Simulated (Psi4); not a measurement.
# BF (SMILES [B]F) at HF/aug-pcseg-0 (sweep point 1)

Aim: the vertical ionisation energy of BF at HF/aug-pcseg-0 (sweep point 1), from 2 runs. 

The calculation is run with Psi4 1.11.

**1. The structure to begin with**

BF: 2 atoms, total charge 0, spin state singlet. SMILES: `[B]F`. The shape is that of a PBE0-D4/def2-TZVP optimisation.

Bond lengths: B1–F2 1.263 Å.

**2. The energy at HF/aug-pcseg-0 (sweep point 1)**

Contents of calc.in:

```
memory 1600 mb

molecule {
  0 1
  B      0.000000     0.000000    -0.009350
  F      0.000000     0.000000     1.253740
  symmetry c1
}

set {
  basis aug-pcseg-0
  puream true
  scf_type pk
}

E, wfn = energy('hf', return_wfn=True)
print_variables()
```

Launch:

```bash
$ psi4 calc.in calc.out -n 1
```

calc.out:

```text
[...]
  Running in c1 symmetry.
[...]
  Nuclear repulsion =   18.852951476260600
[...]
  Multiplicity = 1
[...]
  Nalpha       = 7
  Nbeta        = 7
[...]
    Number of basis functions: 26
[...]
   @RHF iter   1:  -123.72809230180781   -6.63608e-01   9.67834e-03 ADIIS/DIIS
[...]
   @RHF iter   7:  -123.74863586415789   -2.48414e-09   3.27854e-07 DIIS
[...]
    Orbital Energies [Eh]
    ---------------------
    Doubly Occupied:
       1A    -26.410703     2A     -7.746154     3A     -1.720628
       4A     -0.853745     5A     -0.758850     6A     -0.758850
       7A     -0.412726
[...]
  @RHF Final Energy:  -123.74863586415789
   => Energetics <=
    Nuclear Repulsion Energy =             18.8529514762605999
    One-Electron Energy =                -207.8798723138853575
    Two-Electron Energy =                  65.2782849734668531
    Total Energy =                       -123.7486358641578903
[...]
 Multipole Moments:
 ------------------------------------------------------------------------------------
     Multipole            Electronic (a.u.)      Nuclear  (a.u.)        Total (a.u.)
 ------------------------------------------------------------------------------------
 L = 1.  Multiply by 2.5417464519 to convert [e a0] to [Debye]
 Dipole X            :         -0.0000000            0.0000000           -0.0000000
 Dipole Y            :         -0.0000000            0.0000000           -0.0000000
 Dipole Z            :         -0.1693998            0.3254674            0.1560677
 Magnitude           :                                                    0.1560677
[...]
```

Wall time 2.3 s (1 thread of Intel Xeon at 2.70GHz, shared host); peak memory 0.18 GiB.

**3. The doublet cation, same level**

Contents of input.inp:

```
memory 1600 MB

molecule {
  1 2
  B      0.000000     0.000000    -0.009350
  F      0.000000     0.000000     1.253740
  symmetry c1
}

set globals {
  basis aug-pcseg-0
  reference uhf
  puream true
  scf_type pk
  maxiter 100
}

result, w = energy('hf', return_wfn=True)
```

Launch:

```bash
$ psi4 -i input.inp -o input.out -n 1
```

input.out:

```text
[...]
  Running in c1 symmetry.
[...]
  Nuclear repulsion =   18.852951476260600
[...]
  Multiplicity = 2
[...]
  Nalpha       = 7
  Nbeta        = 6
[...]
    Number of basis functions: 26
[...]
   @UHF iter   1:  -123.30144624736261   -2.36962e-01   1.26562e-02 ADIIS/DIIS
[...]
   @UHF iter   9:  -123.37392882683640   -9.68885e-09   2.26223e-07 DIIS
[...]
   @S^2 Observed:                7.546658746E-01
[...]
    Orbital Energies [Eh]
    ---------------------
    Alpha Occupied:
       1A    -26.736442     2A     -8.223994     3A     -2.035923
       4A     -1.159754     5A     -1.057018     6A     -1.057018
       7A     -0.896383
    Alpha Virtual:
       8A     -0.266099     9A     -0.266099    10A     -0.117429
      11A     -0.095196    12A     -0.072927    13A     -0.072927
      14A      0.043210    15A      0.166588    16A      0.166588
      17A      0.173172    18A      0.209741    19A      0.280050
      20A      0.381572    21A      0.381572    22A      0.574441
      23A      1.811566    24A      2.095972    25A      2.095972
[...]
  @UHF Final Energy:  -123.37392882683640
   => Energetics <=
    Nuclear Repulsion Energy =             18.8529514762605999
    One-Electron Energy =                -203.0517647740040275
    Two-Electron Energy =                  60.8248844709070084
    Total Energy =                       -123.3739288268364049
  UHF NO Occupations:
  HONO-2 :    5  A 1.9988539
  HONO-1 :    6  A 1.9988539
[...]
 Multipole Moments:
 ------------------------------------------------------------------------------------
     Multipole            Electronic (a.u.)      Nuclear  (a.u.)        Total (a.u.)
 ------------------------------------------------------------------------------------
 L = 1.  Multiply by 2.5417464519 to convert [e a0] to [Debye]
 Dipole X            :          0.0000000            0.0000000            0.0000000
 Dipole Y            :          0.0000000            0.0000000            0.0000000
 Dipole Z            :         -2.1574237            0.3254674           -1.8319563
 Magnitude           :                                                    1.8319563
[...]
```

It took 2.4 s on 1 thread of Intel Xeon at 2.70GHz, shared host; peak memory 0.18 GiB.

**4. Outcome**

Level: HF/aug-pcseg-0 (sweep point 1).

```
                                          quantity          value
                          singlet BF: total energy  -123.74864 Eh
                         singlet BF: dipole moment         0.40 D
                           singlet BF: HOMO energy      -11.23 eV
                           singlet BF: LUMO energy        1.30 eV
                         singlet BF: HOMO–LUMO gap       12.53 eV
                      doublet cation: total energy  -123.37393 Eh
doublet cation: HOMO energy (highest over α and β)      -24.39 eV
 doublet cation: LUMO energy (lowest over α and β)       -9.39 eV
                              doublet cation: ⟨S²⟩          0.755
vertical ionisation energy (to the doublet cation)      10.196 eV
```

In words: Removing an electron at fixed nuclei costs 10.20 eV (984 kJ/mol). −ε(HOMO) before ionisation, 11.23 eV, is 1.03 eV above this ionisation energy.
